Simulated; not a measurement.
Frontier orbitals of C4H4O2 (`C#CC(=O)OC`).

```xyz
10

C    -1.052    2.645   -0.608
C    -0.739    1.560   -0.204
C    -0.408    0.260    0.334
O    -0.908   -0.203    1.323
O     0.517   -0.347   -0.409
C     0.903   -1.640    0.054
H    -1.330    3.608   -0.966
H     0.044   -2.312    0.068
H     1.320   -1.577    1.059
H     1.652   -1.992   -0.651
```

Total charge 0; spin multiplicity 1. The structure was optimised at the PBE0-D4/def2-TZVP level. Basis def2-TZVPP, the Gaussian-basis code of the program.

Orbital energies of one run (eV). Highest occupied ones, from the top: -8.53, -8.99, -9.38, -9.41, -10.91, -12.02, -12.69, -14.23, -14.46, -15.36, -16.32, -18.50, -21.43, -22.99. Empty: -1.24, 0.72, 2.13, 2.81, 3.04, 3.15.

(1) Which functional gave them?
A. LC-ωPBE
B. ωB97M-V
C. r2SCANh
D. r2SCAN0

## Answers

(1) D. HOMO energies: r2SCAN0 -8.53, r2SCANh -7.65, ωB97M-V -10.68, LC-ωPBE -11.14 eV.

LC-ωPBE has ω = 0.4 bohr⁻¹.

Wall times of runs on this molecule (10 atoms): LC-wPBE/def2-TZVPP single point, 1.2 s; PBE0-D4/def2-TZVP vibrational analysis, 74 s. They ran on 4 threads of Intel Xeon Platinum 8488C. The hosts were shared with other jobs. The program was a development build.
